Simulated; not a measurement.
in.yaml

```yaml
crystal:
  periodic: [false, false, false]
  atoms:
    - {symbol: P, position_ang: [0.000000, 0.000000, 0.000000]}
    - {symbol: As, position_ang: [0.000000, 0.000000, 6.638000]}
basis:
  gaussian: {orbitals: cc-pVDZ}
magnetization: {spin_polarized: true, initial_magnetization: 0}
hamiltonian: {xc: {name: r2SCAN}}
correlation: {method: bccd_t, electrons: outside_noble_gas}
accuracy: high
output: {forces: true}
```

```sh
$ dft run in.yaml --threads 1 --pin off --events-out ev --progress --plain --max-ram 2393MiB
```

Output:

```
734 factors; integrals over basis functions are off by at most 4.5e-9 eV
mean field evaluation 1: about -70052.2654 eV, gradient 4.1e1 eV
mean field evaluation 2: about -70052.2643 eV, gradient 4.1e1 eV
mean field evaluation 4: about -70040.2205 eV, gradient 5.1e1 eV
mean field evaluation 8: about -70116.3683 eV, gradient 1.7e1 eV
mean field evaluation 16: about -70122.3912 eV, gradient 3.9e0 eV
mean field evaluation 32: about -70123.9493 eV, gradient 2.1e-8 eV
mean field evaluation 64: about -70116.9209 eV, gradient 8.6e0 eV
mean field -70123.94931997 eV, -2577.0076057888 hartree, gradient 9.1e-8 eV, S^2 3.000617; 1 other end points of the search recorded, 0 dependent functions left out
19 core orbitals not correlated: weight in the atoms' cores, before any rotation towards them, 1.000 or more for the frozen orbitals, at most 0.000 for the correlated occupied ones
reference -70065.71428399 eV, -2574.8675076896 hartree; 5, 5 occupied and 21, 21 virtual orbitals, 734 factors
second order -3.22017533 eV of doubles, -0.03299118 eV of singles
cycle   1  -3.93519232 eV  change   -6.8e-1 eV  update   5.8e-2
cycle   2  -4.12791027 eV  change   -1.9e-1 eV  update   1.6e-2
cycle   3  -4.13159531 eV  change   -3.7e-3 eV  update   2.3e-3
cycle   4  -4.13239941 eV  change   -8.0e-4 eV  update   2.7e-4
cycle   5  -4.13220949 eV  change    1.9e-4 eV  update   6.8e-5
cycle   6  -4.13216534 eV  change    4.4e-5 eV  update   2.4e-5
cycle   7  -4.13220470 eV  change   -3.9e-5 eV  update   5.1e-6
cycle   8  -4.13219588 eV  change    8.8e-6 eV  update   1.0e-6
cycle   9  -4.13219514 eV  change    7.4e-7 eV  update   2.0e-7
cycle  10  -4.13219538 eV  change   -2.4e-7 eV  update   8.9e-8
cycle  11  -4.13219536 eV  change    1.8e-8 eV  update   6.3e-8
cycle  12  -4.13219535 eV  change    1.3e-8 eV  update   5.4e-8
cycle  13  -4.13219536 eV  change   -7.0e-9 eV  update   4.3e-8
cycle  14  -4.13219534 eV  change    2.0e-8 eV  update   3.0e-8
cycle  15  -4.13219534 eV  change    1.5e-9 eV  update   1.8e-8
cycle  16  -4.13219536 eV  change   -2.2e-8 eV  update   3.3e-8
cycle  17  -4.13219536 eV  change   -1.3e-9 eV  update   1.3e-8
cycle  18  -4.13219536 eV  change   -1.8e-9 eV  update   5.5e-9
cycle  19  -4.13219536 eV  change  -9.1e-10 eV  update   3.1e-9
cycle  20  -4.13219536 eV  change   4.2e-10 eV  update   1.5e-9
cycle  21  -4.13219536 eV  change   1.5e-10 eV  update  5.5e-10
perturbative correction -0.04727296 eV, -0.0017372492 hartree
the calculation of the forces begins
Total energy: -70069.89375231 eV, -2575.0211003174 hartree
Atom 0 at     0.000000     0.000000     0.000000 Å, force     0.000000     0.000000     0.000785 eV/Å
Atom 1 at     0.000000     0.000000     6.638000 Å, force    -0.000000    -0.000000    -0.000785 eV/Å
Dipole moment:    -0.000000    -0.000000     0.000003 e Å
```

Forces (eV/Å):
```
P    0.000  0.000  0.001
As   0.000  0.000 -0.001
```

Ran on 1 thread of AMD EPYC 7B13, shared host: 17 s wall, 0.27 GiB peak host memory.
